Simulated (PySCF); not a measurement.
# Reading a saddle point

A first-order saddle point of C2H3Cl2F, closed shell, PBE0-D4/def2-TZVP, with one imaginary mode of 1805i cm⁻¹:

F1  (1.065, -1.244, -0.746)
C2  (0.337, 0.511, -0.370)
Cl3  (-0.322, 1.013, -1.828)
H4  (1.342, 0.861, -0.178)
C5  (-0.422, -0.050, 0.680)
Cl6  (-2.147, -0.170, 0.554)
H7  (-0.071, 0.164, 1.683)
H8  (0.217, -1.085, 0.205)
(Å)

Computed with PySCF 2.14 with density fitting (its default auxiliary sets; JK sets also for MP2 and CCSD(T)) (basis: def2-TZVPP and def2-QZVPP); correlated methods freeze the cores. Extrapolation: Hartree–Fock as exp(−7.88 √X), correlation as X^−2.97.

(1) Which contacts change along the imaginary mode, and what lies on either side? (Judge from chemistry; the calculation decides.)

(2) Which side is lower, and how far does the saddle lie above each? (To be estimated.)

The T1 diagnostic stays at or below 0.019.

## Answers

(1) By the calculation: The step is C₂H₃Cl₂F (FC(Cl)CCl) → C₂H₂Cl₂ (ClC=CCl) + HF, with the molecules in contact on both sides. Shortening one way: F1–H8; lengthening the same way: F1–C2, C5–H8.
```csv
pair,one side (Å),saddle (Å),other side (Å)
F1–H8,2.59,1.28,0.93
F1–C2,1.36,1.94,3.16
C5–H8,1.09,1.31,2.28
```

(2) Computed: The side with F1–C2, C5–H8 short is lower by 46.6 kJ/mol; the saddle lies 283.7 kJ/mol above it and 237.1 kJ/mol above the other (CCSD(T) at an estimated basis limit (MP2 extrapolated from triple and quadruple zeta, plus CCSD(T) − MP2 in triple zeta); electronic energies).

For scale, one of the runs: CCSD(T)/def2-TZVPP, 219 basis functions, launched by `OMP_NUM_THREADS=4 python run.py`. Hardware: 4 CPU threads of an Arm Neoverse V2, shared host. Wall time 14 min; peak host memory 4 GiB.
